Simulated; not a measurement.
Input for the program: R-BLYP/def2-TZVPP on C2H4O (SMILES CC=O), a point of a torsion scan.

Input:
```yaml
crystal:
  periodic: [false, false, false]
  atoms:
    - {symbol: C, position_ang: [-0.63231492, -0.04973268, -0.12057165]}
    - {symbol: C, position_ang: [0.82065728, 0.08199194, 0.21390105]}
    - {symbol: O, position_ang: [1.25680059, 0.51800948, 1.24053638]}
    - {symbol: H, position_ang: [-0.94644733, 0.87480727, -0.60545675]}
    - {symbol: H, position_ang: [-1.22142029, -0.16411411, 0.78644485]}
    - {symbol: H, position_ang: [-0.80867204, -0.87690808, -0.80112774]}
    - {symbol: H, position_ang: [1.50033892, -0.23231926, -0.60383310]}
basis:
  gaussian:
    orbitals: def2-TZVPP
hamiltonian:
  xc: {name: BLYP}
scf: {lower_state_search: off}
```

The head of its log:

```
WARN dft: RAYON_NUM_THREADS=1 ignored (pool sized by the plan → 1); use --threads N
Functional definition: BLYP
these checks for a lower state are left out or cut short: stability, starts, cluster_reference, orbital_swaps, neighbouring_geometries, increment
integrals: 0.04 GiB planned
747 factors; their error is unknown
mean field: 0.42 GiB planned
mean field evaluation 1: about -4176.8825 eV, gradient 6.8e1 eV
mean field evaluation 2: about -4156.2150 eV, gradient 1.2e2 eV
```

Q: What total energy does the run end on?

A: -153.8456 hartree.
